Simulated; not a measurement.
The input, for the program:

```yaml
crystal:
  periodic: [false, false, false]
  atoms:
    - {symbol: B, position_ang: [-0.114887, 0.000009, 0.089052]}
    - {symbol: H, position_ang: [0.311423, 0.539087, -0.991887]}
    - {symbol: H, position_ang: [0.609492, -0.000048, 1.028622]}
    - {symbol: H, position_ang: [0.311340, -0.539134, -0.991888]}
basis:
  gaussian: {orbitals: cc-pVDZ}
total_charge: 1
magnetization: {spin_polarized: false, initial_magnetization: 9}
correlation: {method: ccsdt_q, electrons: valence}
```

```sh
$ dft run in.yaml --threads 1 --pin off --events-out ev --progress --plain --max-ram 2393MiB
```

One thing in this input was set wrong on purpose, beside settings that are merely unusual. What is the gravest fault, and what does the program do?

Far too many unpaired electrons. How the run ends: refused.
```
Error: a molecule whose nuclei and cores have a total charge of 8 cannot have a net charge of 1 together with 9 unpaired electrons
```

Time and hardware: the CCSDT(Q)/cc-pVDZ run behind this (4 atoms in its input) lasted 0.03 s of wall time on one thread of Intel Xeon Platinum 8259CL. The host was shared with other jobs. The program was a development build.
